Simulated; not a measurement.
Energy profile

The step: C₂H₄OS ([CH3][C]([O])[SH]) + HF → C₂H₄OS (C=C(O)S) + HF; bonds formed: H1–F7, O5–H6; bonds broken: H1–C2, H6–F7 (atoms numbered as in the saddle structure below).

H1  (0.431, 0.577, 1.247)
C2  (0.740, -0.550, 0.543)
C3  (-0.188, -0.283, -0.480)
S4  (-1.158, -1.542, -1.157)
O5  (-0.409, 0.922, -0.878)
H6  (-0.095, 1.526, -0.071)
F7  (0.229, 1.763, 1.265)
H8  (0.745, -1.552, 0.954)
H9  (1.733, -0.141, 0.349)
H10  (-2.028, -0.720, -1.772)
(Å)

Electronic energies by CCSD(T) at an estimated basis limit (MP2 extrapolated from triple and quadruple zeta, plus CCSD(T) − MP2 in triple zeta), on PBE0-D4/def2-TZVP structures; C2H5FOS, closed shell; no counterpoise correction. Program: an electronic-structure code. Basis: def2-TZVPP and def2-QZVPP. Cores are frozen in the correlated methods. Extrapolation: Hartree–Fock as exp(−7.88 √X), correlation as X^−2.97.

Q: Give the profile in kJ/mol, counted from the separated reactants. (To be estimated.)

A: The calculation gives:
```csv
point,kJ/mol
"separated: C2H4OS (linked as [CH3][C]([O])[SH]; H1, C2, C3, S4, O5, H8, H9, H10; singlet) + HF (H6, F7; singlet)",0.0
start structure,-38.3
saddle,137.9
end structure,60.0
"separated: HF (H1, F7; singlet) + C2H4OS (linked as [CH2][C]([OH])[SH]; C2, C3, S4, O5, H6, H8, H9, H10; singlet)",80.4
```

The T1 diagnostic stays at or below 0.017.

For scale, one of the runs: CCSD(T)/def2-TZVPP, 236 basis functions, launched by `dft run in.yaml --threads 4 --pin off --events-out ev --progress --plain --max-ram 9574MiB`. Time: 85 s of wall clock on 4 CPU threads of a Oxide Virtual Turin-like; the host was shared. Peak host memory: 4.6 GiB.
